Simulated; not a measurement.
# Re: one cell under several functionals, part 2 of 2

Aim: hold the geometry of Re and change the functional (LDA, PBEsol, r²SCAN), with LAPW and PAW, to see how pressure and electronic structure move. Some runs scale the volume too.

Several functionals; a cell built from a prototype (sc type), not taken from measurement. The steps go on from the part before.

### 6 PBEsol, LAPW

The input, input.yaml:

```yaml
crystal:
  lattice:
    - [2.580332561, 0.0, 0.0]
    - [0.0, 2.580332561, 0.0]
    - [0.0, 0.0, 2.580332561]
  atoms:
    - { symbol: Re, position: [0.0, 0.0, 0.0] }
kpoints:
  mp_grid: { grid: [12, 12, 12] }
  band_path:
    path:
      - [0.0, 0.0, 0.0]
      - [0.0, 0.5, 0.0]
      - [0.5, 0.5, 0.0]
      - [0.0, 0.0, 0.0]
      - [0.5, 0.5, 0.5]
      - [0.0, 0.5, 0.0]
      - [0.5, 0.5, 0.5]
      - [0.5, 0.5, 0.0]
    npoints: 5
scf:
  occupations: { method: fermi_dirac, width: 0.08 }
hamiltonian:
  xc: pbesol
  pseudopotentials: { kind: all_electron, lapw: { basis_error: 0.0005 } }
output:
  forces: true
  stress: true
  eigenvalues: true
```

Launch:

```bash
> dft run input.yaml --threads 1 --pin off --max-ram 2048MiB --backend cpu --events-out ev --progress --plain --runs-dir out
```

The program printed, cut to the lines that bear on the results:

```text
LAPW: plane waves up to 9.648 Å⁻¹, error target 5.0e-4 eV per atom; small_component_spin mean_spin; Re in spheres of 1.290 Å, 45 of its electrons in bands, Dirac shells []
[...]
Pseudopotentials: kind: all_electron
Pseudopotential: Re, LAPW, valence charge 45, Koelling and Harmon's equation, gaussian nucleus
Functional definition: PBEsol
[...]
Crystal: 1 atoms, lattice volume = 17.180 Å³
Basis set: ecut = 354.6367323688095 eV, 251 PW (Γ), exchange–correlation at level 2
Bands: 27, of which v1, the nominal top of the filled ones, is band 23 counted from 1 (22 counted from 0)
Symmetry: 48 space group operations
Space group: Pm-3m (ITA 221), of the structure as read, at distance tolerance 2.6e-5 Å
k-points: 84 of 1728
[...]
SCF iter   1: F=—  HF=-454020.777781 eV  |F-HF|=—  |Δ(HF+E_count)|=         —  Δρ=3.30e-2  dr2=7.22e-2  ethr=1.60e-4  ⟨swp⟩=3.0  Hψ=14136  notcnv=0
[...]
the basis was enlarged: its passes take 1.2 MiB over the memory plan, 1 of 1 planned eigensolver slots
[...]
SCF iter   7: F=-454020.681007 eV  HF=-454020.681007 eV  |F-HF|=1.59e-8  |Δ(HF+E_count)|=   1.98e-6  Δρ=7.68e-6  dr2=4.61e-9  ethr=6.81e-10  ⟨swp⟩=2.0  Hψ=6708  notcnv=0
[...]
NSCF: frozen V_eff on 36 k-points
SCF converged after 7 iterations
Free energy (F): -454020.681007 eV
[...]
E sigma→0 (E₀):  -454020.667141 eV
Entropy (-TS):   -0.027734 eV (-27.734 meV/atom)
Fermi energy:    26.072818 eV
[...]
--- Forces (eV/Å), atoms counted from 1 ---
  atom   1  Re    -0.00000000    -0.00000000     0.00000000
[...]
--- Stress (GPa, compression-positive) ---
       -8.050414       0.000000       0.000000
        0.000000      -8.050414       0.000000
        0.000000       0.000000      -8.050414
  P = ⅓ Tr σ = -8.0504 GPa (-80.504 kbar)
--- Band table (eV; the first three rows and the last of 84) ---
[...]
```

It took 16 s on 1 thread of Intel Xeon Platinum 8175M at 2.50GHz (Skylake/Cascade Lake), shared host.

In short: pressure -8.05 GPa; no gap.

### 7 PBEsol, PAW

input.yaml: that of step 6 with these lines changed.

```diff
@@ -24,3 +24,3 @@
   xc: pbesol
-  pseudopotentials: { kind: all_electron, lapw: { basis_error: 0.0005 } }
+  pseudopotentials: { kind: paw }
 output:
@@ -29 +29,2 @@
   eigenvalues: true
+  efg: { contact_densities: true }
```

Launch:

```bash
> dft run input.yaml --threads 1 --pin off --max-ram 2048MiB --backend cpu --events-out ev --progress --plain --runs-dir out
```

The program printed, cut to the lines that bear on the results:

```text
Re: output.efg is read without spin–orbit coupling, which moves field gradients at and beside such atoms by some per cent and up to a factor of two; PAW files take it under magnetization.noncollinear and magnetization.spin_orbit
[...]
Pseudopotentials: kind: paw
Pseudopotential: Re, paw, valence charge 15, recommended cutoff 420 eV (normal)
Functional definition: PBEsol
[...]
Crystal: 1 atoms, lattice volume = 17.180 Å³
Basis set: ecut = 420 eV, 341 PW (Γ), exchange–correlation on 36×36×36 points (8 copies of the dense FFT grid, shifted against one another)
Bands: 12, of which v1, the nominal top of the filled ones, is band 8 counted from 1 (7 counted from 0)
Symmetry: 48 space group operations
Space group: Pm-3m (ITA 221), of the structure as read, at distance tolerance 2.6e-5 Å
k-points: 84 of 1728
[...]
NSCF: frozen V_eff on 36 k-points
SCF converged after 6 iterations
Free energy (F): -10735.773369 eV
[...]
E sigma→0 (E₀):  -10735.759505 eV
Entropy (-TS):   -0.027728 eV (-27.728 meV/atom)
Fermi energy:    20.228378 eV
[...]
--- Forces (eV/Å), atoms counted from 1 ---
  atom   1  Re     0.00000000     0.00000000     0.00000000
[...]
--- Stress (GPa, compression-positive) ---
       -8.082871       0.000000       0.000000
        0.000000      -8.082871      -0.000000
        0.000000       0.000000      -8.082871
  P = ⅓ Tr σ = -8.0829 GPa (-80.829 kbar)
--- PAW observables at the nuclei: V_zz in 10²¹ V/m², potentials from the cell's mean, atoms counted from 1 ---
  atom   1  Re V_zz =    +0.000000   η = 0.0000   by run symmetry: forbidden
            electrostatic potential = -15139.136033 V   contact ρ = 9531573.950997 e/Å³
--- Band table (eV; the first three rows and the last of 84) ---
  k-point 0: bands = ["-59.9322", "-21.2500", "-21.2500", "-21.2500", "11.0659", "14.9594", "14.9594", "23.7425", "23.7425", "23.7425", "35.1654", "35.1654"]
[...]
```

Wall time 3.5 s (1 thread of Intel Xeon Platinum 8175M at 2.50GHz (Skylake/Cascade Lake), shared host).

This run gives: pressure -8.08 GPa; no gap.

### 8 r²SCAN, LAPW

input.yaml: that of step 7 with these lines changed.

```diff
@@ -23,4 +23,4 @@
 hamiltonian:
-  xc: pbesol
-  pseudopotentials: { kind: paw }
+  xc: r2scan
+  pseudopotentials: { kind: all_electron, lapw: { basis_error: 0.0005 } }
 output:
@@ -29,2 +29 @@
   eigenvalues: true
-  efg: { contact_densities: true }
```

Launch:

```bash
> dft run input.yaml --threads 1 --pin off --max-ram 2048MiB --backend cpu --events-out ev --progress --plain --runs-dir out
```

The program printed, cut to the lines that bear on the results:

```text
LAPW: plane waves up to 9.648 Å⁻¹, error target 5.0e-4 eV per atom; small_component_spin mean_spin; Re in spheres of 1.290 Å, 45 of its electrons in bands, Dirac shells []
[...]
Pseudopotentials: kind: all_electron
Pseudopotential: Re, LAPW, valence charge 45, Koelling and Harmon's equation, gaussian nucleus
Functional definition: r2SCAN
[...]
Crystal: 1 atoms, lattice volume = 17.180 Å³
Basis set: ecut = 354.66152769693707 eV, 251 PW (Γ), exchange–correlation at level 3
Bands: 27, of which v1, the nominal top of the filled ones, is band 23 counted from 1 (22 counted from 0)
Symmetry: 48 space group operations
Space group: Pm-3m (ITA 221), of the structure as read, at distance tolerance 2.6e-5 Å
k-points: 84 of 1728
[...]
SCF iter   1: F=—  HF=-454202.253979 eV  |F-HF|=—  |Δ(HF+E_count)|=         —  Δρ=2.99e-2  dr2=5.80e-2  dr2_τ=9.55e-1  ethr=1.28e-4  ⟨swp⟩=3.0  Hψ=14246  notcnv=0
[...]
the basis was enlarged: its passes take 4.7 MiB over the memory plan, 1 of 1 planned eigensolver slots
[...]
SCF iter   7: F=-454202.314854 eV  HF=-454202.314854 eV  |F-HF|=6.04e-8  |Δ(HF+E_count)|=   4.63e-7  Δρ=1.68e-5  dr2=2.00e-8  dr2_τ=7.39e-9  ethr=4.44e-10  ⟨swp⟩=3.0  Hψ=7030  notcnv=0
[...]
NSCF: frozen V_eff on 36 k-points
SCF converged after 7 iterations
Free energy (F): -454202.314854 eV
[...]
E sigma→0 (E₀):  -454202.302224 eV
Entropy (-TS):   -0.025260 eV (-25.260 meV/atom)
Fermi energy:    26.141609 eV
[...]
--- Forces (eV/Å), atoms counted from 1 ---
  atom   1  Re     0.00000000     0.00000000    -0.00000000
[...]
--- Stress (GPa, compression-positive) ---
       -4.902296       0.000000       0.000000
        0.000000      -4.902296       0.000000
        0.000000       0.000000      -4.902296
  P = ⅓ Tr σ = -4.9023 GPa (-49.023 kbar)
--- Band table (eV; the first three rows and the last of 84) ---
[...]
```

Wall time 20 s (1 thread of Intel Xeon Platinum 8175M at 2.50GHz (Skylake/Cascade Lake), shared host).

Result: pressure -4.90 GPa; no gap.

### 9 r²SCAN, PAW

input.yaml: that of step 8 with these lines changed.

```diff
@@ -24,3 +24,3 @@
   xc: r2scan
-  pseudopotentials: { kind: all_electron, lapw: { basis_error: 0.0005 } }
+  pseudopotentials: { kind: paw }
 output:
@@ -29 +29,6 @@
   eigenvalues: true
+  efg: { contact_densities: true }
+  write_density: true
+  write_potential: true
+  elf: true
+  volumetric_format: npy
```

Launch:

```bash
> dft run input.yaml --threads 1 --pin off --max-ram 2048MiB --backend cpu --events-out ev --progress --plain --runs-dir out
```

The program printed, cut to the lines that bear on the results:

```text
Re: output.efg is read without spin–orbit coupling, which moves field gradients at and beside such atoms by some per cent and up to a factor of two; PAW files take it under magnetization.noncollinear and magnetization.spin_orbit
[...]
Pseudopotentials: kind: paw
Pseudopotential: Re, paw, valence charge 15, recommended cutoff 500 eV (meta_gga)
Functional definition: r2SCAN
[...]
Crystal: 1 atoms, lattice volume = 17.180 Å³
Basis set: ecut = 500 eV, 461 PW (Γ), exchange–correlation on 80×80×80 points (64 copies of the dense FFT grid, shifted against one another)
Bands: 12, of which v1, the nominal top of the filled ones, is band 8 counted from 1 (7 counted from 0)
Symmetry: 48 space group operations
Space group: Pm-3m (ITA 221), of the structure as read, at distance tolerance 2.6e-5 Å
k-points: 84 of 1728
[...]
NSCF: frozen V_eff on 36 k-points
SCF converged after 6 iterations
Free energy (F): -10879.371033 eV
[...]
E sigma→0 (E₀):  -10879.358410 eV
Entropy (-TS):   -0.025247 eV (-25.247 meV/atom)
Fermi energy:    20.306945 eV
[...]
--- Forces (eV/Å), atoms counted from 1 ---
  atom   1  Re    -0.00000000     0.00000000     0.00000000
[...]
--- Stress (GPa, compression-positive) ---
       -4.898564       0.000000       0.000000
        0.000000      -4.898564       0.000000
        0.000000       0.000000      -4.898564
  P = ⅓ Tr σ = -4.8986 GPa (-48.986 kbar)
--- PAW observables at the nuclei: V_zz in 10²¹ V/m², potentials from the cell's mean, atoms counted from 1 ---
  atom   1  Re V_zz =    -0.000000   η = 0.0000   by run symmetry: forbidden
            electrostatic potential = -15139.390996 V   contact ρ = 9539261.345869 e/Å³
--- Band table (eV; the first three rows and the last of 84) ---
  k-point 0: bands = ["-61.8562", "-22.5249", "-22.5249", "-22.5249", "10.7432", "14.6351", "14.6351", "23.9914", "23.9914", "23.9914", "36.0838", "36.0838"]
[...]
```

Wall time 6.2 s (1 thread of Intel Xeon Platinum 8175M at 2.50GHz (Skylake/Cascade Lake), shared host).

This run gives: pressure -4.90 GPa; no gap.

### 10 Functionals side by side

| run | pressure (GPa) | SCF cycles, all passes |
| --- | --- | --- |
| LDA, LAPW | -12.62 | 7 |
| LDA, PAW | -12.64 | 6 |
| LDA, LAPW, volume × 1.04 | -21.04 | 7 |
| LDA, PAW, volume × 1.04 | -21.09 | 6 |
| PBEsol, LAPW | -8.05 | 7 |
| PBEsol, PAW | -8.08 | 6 |
| r²SCAN, LAPW | -4.90 | 7 |
| r²SCAN, PAW | -4.90 | 6 |

### 11 Outcome

This closing draws on all 2 parts.

```
                          quantity       value
              pressure, LDA (LAPW)  -12.62 GPa
           pressure, PBEsol (LAPW)   -8.05 GPa
           pressure, r²SCAN (LAPW)   -4.90 GPa
pressure, LDA, LAPW, volume × 1.04  -21.04 GPa
```

LAPW pressures run LDA (-12.6 GPa) < PBEsol (-8.1 GPa) < r²SCAN (-4.9 GPa); a lower pressure means a smaller equilibrium volume. Over the pairs set side by side here (LDA, LDA, PBEsol, r²SCAN), PAW stays within 0.04 GPa of LAPW. Spin-orbit coupling is left out, though the cell holds Re; in elements this heavy it can shift bands and gaps by tenths of an eV.
